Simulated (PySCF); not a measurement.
**singlet OF− at 5 levels**

Wanted: a comparison of 5 runs (HF/STO-3G, HF/3-21G, B3LYP/6-31G*, B2PLYP/aug-cc-pVTZ, SCS-MP2/aug-cc-pVTZ) of singlet OF−. Input form: a Python script.

The calculation is run with PySCF 2.14.0.

4 further runs of the same task are left out: 4 set aside as unsound or not needed.

**1. Starting point**

OF− has 2 atoms, charge -1, and is taken as a singlet. SMILES of the parent species: `[O]F`. Geometry: relaxed at PBE0-D4/def2-TZVP. That shape belongs to the parent species and isn't relaxed for this state.

Bond lengths: O1–F2 1.330 Å.

**2. A single-point energy at HF/STO-3G (run 1)**

The input, run.py:

```python
from pyscf import gto, scf

mol = gto.M(
    atom='''
O      0.000000     0.000000    -0.030141
F      0.000000     0.000000     2.483856
''',
    charge=-1,
    unit='bohr',
    max_memory=1860,
    spin=0,
    basis='sto-3g',
    verbose=3,
)

myscf = scf.RHF(mol)
myscf.conv_tol = 1e-10
myscf.kernel()
if not myscf.converged:
    myscf = myscf.newton().run(myscf.mo_coeff, myscf.mo_occ)

etot = myscf.e_tot
print('E = %.10f Eh' % etot)
```

On the command line:

```sh
$ OMP_NUM_THREADS=1 python run.py
```

Standard output:

```text
converged SCF energy = -171.546620175015
E = -171.5466201750 Eh
```

Wall time 0.46 s (1 thread of Arm Neoverse V2, shared host); peak memory 0.099 GiB.

**3. The energy at HF/3-21G (run 2)**

The input, run.py:

```python
from pyscf import gto, scf

mol = gto.M(
    atom='''
O    0.000000   0.000000  -0.015950
F    0.000000   0.000000   1.314400
''',
    verbose=4,
    basis='3-21g',
    charge=-1,
    max_memory=1860,
)

myscf = scf.RHF(mol)
myscf.conv_tol = 1e-10
myscf.kernel()
if not myscf.converged:
    myscf = myscf.newton().run(myscf.mo_coeff, myscf.mo_occ)

e_tot = myscf.e_tot
print('E(%s) = %.9f' % ('HF', e_tot))
```

On the command line:

```sh
$ OMP_NUM_THREADS=1 python run.py
```

Standard output:

```text
PySCF version 2.14.0

[... 54 lines left out ...]
converged SCF energy = -173.159242712065
E(HF) = -173.159242712
```

It took 0.48 s on 1 thread of Arm Neoverse V2, shared host; peak memory 0.099 GiB.

**4. The energy at B3LYP/6-31G(d) (spherical functions) (run 3)**

The input, mol.xyz:

```xyz
2
FO
O      0.000000     0.000000    -0.015950
F      0.000000     0.000000     1.314400
```

The input, run.py:

```python
from pyscf import gto, dft

mol = gto.M(
    atom='mol.xyz',
    verbose=3,
    max_memory=1860,
    charge=-1,
    basis='6-31g*',
    spin=0,
)

myscf = dft.RKS(mol)
myscf.xc = 'b3lyp'
myscf.conv_tol = 1e-10
myscf.grids.level = 5
myscf.kernel()
if not myscf.converged:
    myscf = myscf.newton().run(myscf.mo_coeff, myscf.mo_occ)

etot = myscf.e_tot
print('E = %.10f Eh' % etot)
```

On the command line:

```sh
$ OMP_NUM_THREADS=1 python run.py
```

Standard output:

```text
converged SCF energy = -174.880243387031
E = -174.8802433870 Eh
```

Run time: 1.5 s. Hardware: 1 thread of Arm Neoverse V2, shared host; peak memory 0.19 GiB.

Run 4 isn't shown in full; the table further down has it.

**5. The energy at SCS-MP2/aug-cc-pVTZ (run 5)**

The input, run.py:

```python
from pyscf import gto, scf, mp

molecule = gto.Mole()
molecule.atom = '''
O        0.000000       0.000000      -0.015950
F        0.000000       0.000000       1.314400
'''
molecule.max_memory = 1860
molecule.verbose = 4
molecule.charge = -1
molecule.basis = 'aug-cc-pvtz'
molecule.build()

mf = scf.RHF(molecule)
mf.conv_tol = 1e-10
mf.kernel()
if not mf.converged:
    mf = mf.newton().run(mf.mo_coeff, mf.mo_occ)

pt = mp.MP2(mf, frozen=2).run()
e_tot = mf.e_tot + 1.2 * pt.e_corr_os + pt.e_corr_ss / 3
print(f'total energy: {e_tot:.8f} hartree')
```

On the command line:

```sh
$ OMP_NUM_THREADS=1 python run.py
```

Standard output:

```text
PySCF version 2.14.0

[... 56 lines left out ...]
converged SCF energy = -174.210232656042
[... 1 line left out ...]
******** <class 'pyscf.mp.mp2.RMP2'> ********
nocc = 7, nmo = 90
frozen orbitals 2
E(RMP2) = -174.725892071516  E_corr = -0.515659415473433
E(SCS-RMP2) = -174.713483942696  E_corr = -0.5032512866541
E_corr(same-spin) = -0.13331539836233
E_corr(oppo-spin) = -0.382344017111103
total energy: -174.71348394 hartree
```

Run time: 1.5 s. Hardware: 1 thread of Arm Neoverse V2, shared host; peak memory 0.2 GiB.

**6. All runs side by side**

| run | level | integration grid | frozen core orbitals | energy (Eh) | HOMO energy (eV) | LUMO energy (eV) | HOMO–LUMO gap (eV) | wall time |
| --- | --- | --- | --- | --- | --- | --- | --- | --- |
| 1 | HF/STO-3G | – | – | -171.546620 | 6.04 | 30.83 | 24.80 | 0.46 s |
| 2 | HF/3-21G | – | – | -173.159243 | -0.77 | 21.08 | 21.85 | 0.48 s |
| 3 | B3LYP/6-31G* (spherical functions) | 5 | – | -174.880243 | 3.99 | 12.70 | 8.70 | 1.5 s |
| 4 | B2PLYP/aug-cc-pVTZ | 5 | 2 | -174.915210 | -0.53 | 6.73 | 7.25 | 5.4 s |
| 5 | SCS-MP2/aug-cc-pVTZ | – | 2 | -174.713484 | -3.34 | 7.71 | 11.05 | 1.5 s |

**7. Results**

| quantity | value |
| --- | --- |
| run 5: total energy | -174.71348 Eh |
| run 5: HOMO energy (Hartree–Fock orbitals) | -3.34 eV |
| run 5: LUMO energy (Hartree–Fock orbitals) | 7.71 eV |
| run 5: HOMO–LUMO gap (to an unbound level, set by the basis) | 11.05 eV |
| run 5: correlation energy (2 core orbitals frozen) | -503.3 mEh |

In words: Over runs 1, 2, 3, 4 the HOMO–LUMO gap runs from 7.25 eV (B2PLYP/aug-cc-pVTZ) to 24.80 eV (HF/STO-3G). The two ends differ in method and basis. The empty levels of an anion lie above zero and hang on the basis. A double hybrid's value is that of its SCF part. Totals of different functionals can't be ranked against each other. In runs 1, 3 the HOMO lies above zero, so the outermost electron may be held by the basis alone. In run 1 the basis is minimal, so the values are rough. All runs together took 9.3 s, the longest 5.4 s.
